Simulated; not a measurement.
For antifluorite Na2Se, PBE (plane waves, PAW) gives:

- equilibrium lattice constant a: 6.849 Å
- bulk modulus B0: 23.9 GPa
- cohesive energy: 2.67 eV/atom
- band gap at the measured cell: 2.04 eV
- formation enthalpy: -1.073 eV/atom

Problem. What does PBE0 (PAW) give for the same quantities?

Solution. 
- lattice constant a: 6.800 Å (falls by 0.7 %)
- bulk modulus: 25.6 GPa (increases by 7.1 %)
- cohesive energy: 2.68 eV/atom (stays essentially unchanged)
- band gap at the measured cell: 3.59 eV (rises by 1.55 eV)
- formation enthalpy: -1.199 eV/atom (moves by -0.126 eV/atom)

Changes are worked out from the printed values.

Unless a cell is named, each level is at its own relaxed cell (PBE 26.77, PBE0 26.20 Å³/atom).

Spin–orbit coupling is included only where a level's name says +SOC; with heavier elements it mostly lowers gaps and can invert bands. Density-functional gaps are differences of (generalised) Kohn–Sham levels.

Caveats: an element that serves as reference relaxed to a cell well above its measured volume (PBE). The program's density-functional and Hartree–Fock values are scalar-relativistic unless marked +SOC, with PAW data made under PBE.
